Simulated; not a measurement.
**Match the barriers**

Saddle point of C3H6O2, closed shell (C₃H₆O₂ (COC(C)=O) → C₃H₆O₂ (C=C(O)OC); bonds formed: H1–O6; bonds broken: H1–C2), PBE0-D4/def2-TZVP structure:

```xyz
11
angstrom
H 1.3125 -0.0153 1.4258
C 1.7156 0.7550 0.1854
C 0.4002 0.2352 0.1913
O -0.3925 0.0817 -0.8311
C -1.5825 -0.6867 -0.6259
O 0.0863 -0.1947 1.3620
H 2.2923 0.7797 -0.7321
H 1.7959 1.6597 0.7863
H -1.3568 -1.5875 -0.0557
H -1.9502 -0.9349 -1.6187
H -2.3208 -0.0924 -0.0874
```

Basis: def2-TZVPP, with def2-QZVPP for the basis limit; cores frozen in the correlated methods. B3LYP uses VWN-RPA correlation. Extrapolation: Hartree–Fock as exp(−7.88 √X), correlation as X^−2.97. Four methods, as single points on the PBE0-D4 structures, gave these electronic barriers from the start structure: 3.006, 3.158, 3.228, 3.830 eV.

(1) The methods were, in alphabetical order, B3LYP-D4, BLYP-D4, CCSD(T), HF. Which gave which? (A judgement: the text doesn't fix the answer.)

T1 diagnostic: at most 0.017.

## Answers

(1) Computed: BLYP-D4 3.006; B3LYP-D4 3.158; CCSD(T) 3.228; HF 3.830 eV. For comparison, CCSD(T) at an estimated basis limit (MP2 extrapolated from triple and quadruple zeta, plus CCSD(T) − MP2 in triple zeta) gives 3.212 eV.

For scale, one of the runs: CCSD(T)/def2-TZVPP, 239 basis functions, launched by `dft run in.yaml --threads 4 --pin off --events-out ev --progress --plain --max-ram 9574MiB`. The run took 110 s on 4 CPU threads of a Oxide Virtual Turin-like (shared host), with 5 GiB of host memory at its peak.
